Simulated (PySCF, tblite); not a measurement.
# C3H7N: changes of charge, part 2 of 2

tblite 0.8.0 and PySCF 2.14.0. Atoms count from 0.

## 12. Single point (C3H7N): wB97X-D3(BJ)/ma-def2-TZVP

Geometry: PBE0-D3(BJ)/def2-SVP, that of another charge or spin state.

The job: settings as JSON, then the geometry in Å.

```
{"job": {"kind": "sp", "xc": "wB97X", "basis": "ma-def2-TZVP", "d3": "d3bj", "grid": 2}, "charge": 0, "multiplicity": 1}
C     -0.067449     0.947407    -0.337847
C      1.065402    -0.020274     0.054470
N      0.076557    -1.016715     0.343555
C     -1.045749    -0.193594     0.001152
H     -0.156603     1.834906     0.301074
H     -0.066009     1.254733    -1.391125
H      1.771985    -0.349245    -0.734542
H      1.682650     0.225645     0.942447
H      0.147636    -1.985589     0.678757
H     -1.738736    -0.054923     0.855855
H     -1.648632    -0.630325    -0.820939
```

What it wrote:

```text
coarse grid: 8664 points
cycle   1  E = -173.3726708707  dE =  6.457e-01  |g| = 2.716e-01  |ddm| = 2.267e+00
cycle   2  E = -173.3814666065  dE = -8.796e-03  |g| = 2.256e-01  |ddm| = 3.752e-01
cycle   3  E = -173.3907943453  dE = -9.328e-03  |g| = 3.034e-02  |ddm| = 1.381e-01
cycle   4  E = -173.3910498112  dE = -2.555e-04  |g| = 5.665e-03  |ddm| = 4.526e-02
cycle   5  E = -173.3910601501  dE = -1.034e-05  |g| = 2.607e-03  |ddm| = 9.987e-03
cycle   6  E = -173.3910625081  dE = -2.358e-06  |g| = 4.243e-04  |ddm| = 4.586e-03
final grid: 82224 points
cycle   7  E = -173.3772981963  dE = -3.618e-05  |g| = 2.323e-03  |ddm| = 4.021e-02
cycle   8  E = -173.3772990071  dE = -8.108e-07  |g| = 1.587e-03  |ddm| = 3.956e-03
cycle   9  E = -173.3772995644  dE = -5.573e-07  |g| = 2.497e-04  |ddm| = 1.178e-03
cycle  10  E = -173.3772995838  dE = -1.940e-08  |g| = 8.136e-05  |ddm| = 4.469e-04
cycle  11  E = -173.3772995853  dE = -1.492e-09  |g| = 2.913e-05  |ddm| = 9.878e-05
converged SCF energy = -173.3772995853
```

It took 6.5 s on 1 thread of Arm Neoverse V2, shared host; peak memory 0.6 GiB.

## 13. Single point (C3H7N+ (doublet), C1C[NH+]C1): wB97X-D3(BJ)/ma-def2-TZVP

Geometry: PBE0-D3(BJ)/def2-SVP.

Settings changed since step 12:

```diff
@@ -1,2 +1,2 @@
-{"job": {"kind": "sp", "xc": "wB97X", "basis": "ma-def2-TZVP", "d3": "d3bj", "grid": 2}, "charge": 0, "multiplicity": 1}
+{"job": {"kind": "sp", "xc": "wB97X", "basis": "ma-def2-TZVP", "d3": "d3bj", "grid": 2}, "charge": 1, "multiplicity": 2}
 C     -0.067449     0.947407    -0.337847
```

What it wrote:

```text
final grid: 82224 points
cycle   1  E = -173.0315861578  dE = -1.345e-02  |g| = 3.657e-01  |ddm| = 4.646e-01
cycle   2  E = -173.0351651457  dE = -3.579e-03  |g| = 3.521e-01  |ddm| = 3.321e-01
cycle   3  E = -173.0853128982  dE = -5.015e-02  |g| = 1.544e-02  |ddm| = 1.754e-01
cycle   4  E = -173.0856626954  dE = -3.498e-04  |g| = 1.105e-02  |ddm| = 2.458e-02
cycle   5  E = -173.0858068964  dE = -1.442e-04  |g| = 4.111e-03  |ddm| = 1.348e-02
cycle   6  E = -173.0858566971  dE = -4.980e-05  |g| = 9.608e-04  |ddm| = 1.121e-02
cycle   7  E = -173.0858591576  dE = -2.460e-06  |g| = 2.585e-04  |ddm| = 2.526e-03
cycle   8  E = -173.0858592761  dE = -1.186e-07  |g| = 9.896e-05  |ddm| = 6.117e-04
cycle   9  E = -173.0858592866  dE = -1.043e-08  |g| = 3.914e-05  |ddm| = 1.394e-04
cycle  10  E = -173.0858592889  dE = -2.297e-09  |g| = 8.779e-06  |ddm| = 8.508e-05
converged SCF energy = -173.0858592889
```

Wall time 14 s (1 thread of Arm Neoverse V2, shared host); peak memory 0.67 GiB.

## 14. Single point (C₃H₇N): wB97X-D3(BJ)/ma-def2-TZVP in dimethylsulfoxide

Geometry: PBE0-D3(BJ)/def2-SVP.

The job: settings as JSON, then the geometry in Å.

```
{"job": {"kind": "sp", "xc": "wB97X", "basis": "ma-def2-TZVP", "d3": "d3bj", "grid": 2, "solvent": "dimethylsulfoxide"}, "charge": 0, "multiplicity": 1}
C     -0.061553     0.904133    -0.371421
C      1.052104    -0.058297     0.076626
N      0.097321    -1.161097    -0.042997
C     -1.029511    -0.228854     0.011587
H     -0.156666     1.860895     0.159803
H     -0.042713     1.089076    -1.454700
H      1.949891    -0.140100    -0.560226
H      1.384310     0.155919     1.112899
H      0.134106    -1.882755     0.672467
H     -1.455917    -0.076984     1.024103
H     -1.860619    -0.452620    -0.679421
```

What it wrote:

```text
final grid: 82224 points
cycle   1  E = -173.3960523634  dE = -6.410e-04  |g| = 1.484e-02  |ddm| = 2.493e-01
cycle   2  E = -173.3961300735  dE = -7.771e-05  |g| = 1.107e-02  |ddm| = 8.276e-02
cycle   3  E = -173.3961584289  dE = -2.836e-05  |g| = 2.915e-03  |ddm| = 2.127e-02
cycle   4  E = -173.3961651490  dE = -6.720e-06  |g| = 1.001e-03  |ddm| = 2.502e-02
cycle   5  E = -173.3961659815  dE = -8.325e-07  |g| = 2.701e-04  |ddm| = 9.391e-03
cycle   6  E = -173.3961660244  dE = -4.294e-08  |g| = 1.066e-04  |ddm| = 1.225e-03
cycle   7  E = -173.3961660338  dE = -9.392e-09  |g| = 1.415e-05  |ddm| = 7.585e-04
converged SCF energy = -173.3961660338
```

Run time: 7 s. Hardware: 1 thread of Arm Neoverse V2, shared host; peak memory 0.67 GiB.

## 15. Single point (C₃H₇N+ (doublet), C1C[NH+]C1): wB97X-D3(BJ)/ma-def2-TZVP in dimethylsulfoxide

Geometry: PBE0-D3(BJ)/def2-SVP.

The job: settings as JSON, then the geometry in Å.

```
{"job": {"kind": "sp", "xc": "wB97X", "basis": "ma-def2-TZVP", "d3": "d3bj", "grid": 2, "solvent": "dimethylsulfoxide"}, "charge": 1, "multiplicity": 2}
C     -0.067449     0.947407    -0.337847
C      1.065402    -0.020274     0.054470
N      0.076557    -1.016715     0.343555
C     -1.045749    -0.193594     0.001152
H     -0.156603     1.834906     0.301074
H     -0.066009     1.254733    -1.391125
H      1.771985    -0.349245    -0.734542
H      1.682650     0.225645     0.942447
H      0.147636    -1.985589     0.678757
H     -1.738736    -0.054923     0.855855
H     -1.648632    -0.630325    -0.820939
```

What it wrote:

```text
final grid: 82224 points
cycle   1  E = -173.1851039706  dE = -8.772e-04  |g| = 1.206e-02  |ddm| = 1.148e-01
cycle   2  E = -173.1851831808  dE = -7.921e-05  |g| = 8.738e-03  |ddm| = 3.272e-02
cycle   3  E = -173.1852186557  dE = -3.547e-05  |g| = 2.076e-03  |ddm| = 7.420e-03
cycle   4  E = -173.1852247211  dE = -6.065e-06  |g| = 6.412e-04  |ddm| = 7.526e-03
cycle   5  E = -173.1852253803  dE = -6.592e-07  |g| = 3.426e-04  |ddm| = 1.059e-03
cycle   6  E = -173.1852256263  dE = -2.460e-07  |g| = 1.135e-04  |ddm| = 6.468e-04
cycle   7  E = -173.1852256705  dE = -4.416e-08  |g| = 1.770e-05  |ddm| = 4.083e-04
cycle   8  E = -173.1852256711  dE = -6.128e-10  |g| = 5.226e-06  |ddm| = 5.822e-05
converged SCF energy = -173.1852256711
```

It took 13 s on 1 thread of Arm Neoverse V2, shared host; peak memory 0.67 GiB.

## 16. Changes of charge: wB97X-D3(BJ)/ma-def2-TZVP

This step combines the energies above: geometries from PBE0-D3(BJ)/def2-SVP, zero-point and thermal terms from PBE0-D3(BJ)/def2-SVP.

The job: settings as JSON, then the geometry in Å.

```
{"job": {"kind": "rx", "dirs": [1], "geom": {"xc": "PBE0", "basis": "def2-SVP", "d3": "d3bj", "grid": 1}, "hess": 1, "level": {"xc": "wB97X", "basis": "ma-def2-TZVP", "d3": "d3bj", "solvents": ["dimethylsulfoxide"]}}, "charge": 0, "multiplicity": 1}
C     -0.061553     0.904133    -0.371421
C      1.052104    -0.058297     0.076626
N      0.097321    -1.161097    -0.042997
C     -1.029511    -0.228854     0.011587
H     -0.156666     1.860895     0.159803
H     -0.042713     1.089076    -1.454700
H      1.949891    -0.140100    -0.560226
H      1.384310     0.155919     1.112899
H      0.134106    -1.882755     0.672467
H     -1.455917    -0.076984     1.024103
H     -1.860619    -0.452620    -0.679421
```

Output (the driver's rows laid out field by field):

```text
ionisation and electron attachment, wB97X-D3(BJ)/ma-def2-TZVP // PBE0-D3(BJ)/def2-SVP

row 1
  change                  oxidation
  charge                  1
  multiplicity            2
  vertical_ev             8.9493
  vertical_s2             0.755
  formula                 C3H7N
  smiles                  C1C[NH+]C1
  kept                    yes
  pieces                  1
  point_group             C2v
  adiabatic_electronic_ev 8.2985
  adiabatic_ev            8.2191
  free_energy_ev          8.2121
  s2                      0.755
  bonds_moved             1 2 1.464 1.433; 2 3 1.463 1.433; 2 8 1.017 1.028; 3 10 1.104 1.109
  spin_on                 2 N 0.848
  charge_moved            2 N 0.437; 7 H 0.109; 9 H 0.109; 8 H 0.098
  vertical_back_ev        7.9305
  relaxation_parent_ev    0.368
  relaxation_ion_ev       0.6509
  reorganisation_ev       1.0189
  solution                solvent dimethylsulfoxide, absolute_potential_v 5.6536, solvation_parent_kj -14.03, solvation_ion_kj -260.89
```

Run time: 7.9 min. Hardware: 1 thread of Arm Neoverse V2, shared host; peak memory 0.67 GiB.

Energy taken up on oxidation, or given off on reduction (eV; adiabatic with zero-point energy):

```
                    change     product  vertical  adiabatic  free energy  reorganisation  ⟨S²⟩
oxidation (multiplicity 2)  C1C[NH+]C1      8.95       8.22         8.21            1.02  0.76
```

On oxidation to multiplicity 2 charge changes most on N2 (+0.44 e), H7 (+0.11 e), H9 (+0.11 e); the spin sits on N2 (0.85); the bond C1–N2 goes from 1.464 to 1.433 Å; the absolute potential is 5.65 V in dimethylsulfoxide.

## 17. What came out

The summary covers parts 1 to 2.

| quantity | value |
| --- | --- |
| strongest single infrared mode (GFN2-xTB) | 2893 cm⁻¹, 121 km/mol |
| zero-point energy (GFN2-xTB) | 61.2 kcal/mol |
| point group | Cs |
| rotational constants (main isotopes) | 11.59, 11.54, 6.69 GHz |
| ionisation energy (wB97X-D3(BJ)/ma-def2-TZVP) | vertical 8.95 eV, adiabatic 8.22 eV |

All 27 modes are real, so the xTB geometry is a minimum. GFN2-xTB is a fitted tight-binding method: band positions and strengths are rough. Its intensities can rank the bands wrongly. Over 3 steps the energy fell by 0.034 eV; of the close pairs, C0–H5 changed most, 1.086 to 1.099 Å (PBE0/def2-SVP). At wB97X-D3(BJ)/ma-def2-TZVP, relaxation with the zero-point term after oxidation moves the energy taken up from 8.95 eV (vertical) to 8.22 eV (adiabatic, with zero-point energy).
